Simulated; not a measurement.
A made-up structure of CH2OS2, singlet:

S1  (-1.059, -1.259, -0.212)
C2  (0.151, -0.337, -0.758)
O3  (0.740, 0.680, -0.157)
S4  (0.258, 1.176, 1.379)
H5  (0.620, -0.479, -1.732)
H6  (-1.850, -2.360, -0.100)
(Å)

It is relaxed with PBE-D4/def2-SVP and then PBE0-D4/def2-TZVP. Atoms count as bonded within 1.22 times the sum of their covalent radii (H–H: 0.88 Å). The end point is not checked to be a true minimum.

Q: Does its bonding change? (A judgement: the text doesn't fix the answer.)

A: By the calculation: No: no bond forms or breaks.

Where it ends: The first stage lowers the energy by 2.68 eV in 12 steps. It ends as CH₂OS₂ ([S][O][CH][SH]):
```tsv
atom	x (Å)	y (Å)	z (Å)
S1	-1.1608	-1.0741	0.2795
C2	0.0922	-0.4233	-0.6525
O3	0.7101	0.5893	-0.2264
S4	0.1946	1.2026	1.2852
H5	0.4015	-0.8312	-1.6108
H6	-1.3782	-2.0428	-0.6546
```

Labels in which every atom is bracketed show which atoms are joined, not bond orders.

For scale, one of the runs: PBE0-D4/def2-TZVP relaxation, 148 basis functions, launched by `dft run in.yaml --threads 2 --pin off --events-out ev --progress --plain --max-ram 4352MiB`. The run took about 13 s on 2 CPU threads of an Intel Xeon 6975P-C (shared host).
